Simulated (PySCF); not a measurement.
Unknown: peak-picked proton spectrum

Formula C5H6O. The spectrum was simulated from the full spin Hamiltonian at 300 MHz with 1.2 Hz Lorentzian lines, from shifts rounded to 0.01 ppm and J to 0.1 Hz, couplings under 1 Hz left out.

Maxima in Hz from TMS (height), grouped by integral:
1H: 2239.9 (17), 2238.1 (26), 2236.2 (19)
1H: 2200.5 (19), 2199.0 (26), 2197.5 (18)
1H: 1969.1 (31), 1966.9 (31)
3H: 681.7 (100), 680.3 (100)

¹³C{¹H} NMR (computed): δ 148.1 (CH), 144.0 (CH), 127.7 (C), 118.7 (CH), 12.2 (CH3).

Method: couplings computed with B3LYP/pcJ-1 (without the spin–dipole term), GFN2-xTB structure, σ from GIAO-PBE0/pcSseg-1, in PySCF 2.14 (equivalent nuclei averaged, non-relativistic, single conformer, in vacuum).

References, each an isolated molecule treated in the same way: TMS for ¹H (31.72 ppm), ¹³C (186.93 ppm).

**Question.** Analyse the multiplets.

**Answer.** ¹H NMR (300 MHz, computed): δ 7.46 (t, J = 1.9 Hz, 1H), 7.33 (quint, J = 1.5 Hz, 1H), 6.56 (d, J = 2.2 Hz, 1H), 2.27 (d, J = 1.5 Hz, 3H). These are first-order names from the parameters used; overlap and second-order distortion can hide them in the list.

**Question.** What is the compound?

**Answer.** SMILES Cc1ccoc1.

Mapped SMILES: `[CH3:1][c:2]1[cH:3][cH:4][o:5][cH:6]1`; H(Xn) means a hydrogen on atom n.

- δ 7.46: H(C4), hydrogen on an aromatic CH next to the ring oxygen, coupled to H(C3) and H(C6) (1.9 Hz).
- δ 7.33: H(C6), hydrogen on an aromatic CH next to the ring oxygen, coupled to H(C4) and H(C1) (1.5 Hz).
- δ 6.56: H(C3), hydrogen on an aromatic CH, coupled to H(C4) (2.2 Hz).
- δ 2.27: H(C1), hydrogen on a methyl carbon on an aromatic ring, coupled to H(C6) (1.5 Hz).

The data come from this structure; uniqueness wasn't tested.

Splittings below 1 Hz are ignored in the labels, and close J values are merged. Unscaled 3J(H,H) at this level run about 10 % above measured values. Shifts are as computed. Against solution values, carbons near 30 ppm lie about +3 ppm off and those near 130 ppm about +5 ppm. Of 1211 compounds with measured shifts, 218 miss one by over three times the rms of a fit or turn the order of signals round; such compounds aren't used in these exercises.

Wall-clock times with 12 atoms in the input: PBE0/pcSseg-1 NMR shielding, 14 s; B3LYP/pcJ-1 indirect spin-spin coupling, 27 s. They ran on one thread (processor not recorded). This isn't a like-for-like benchmark.
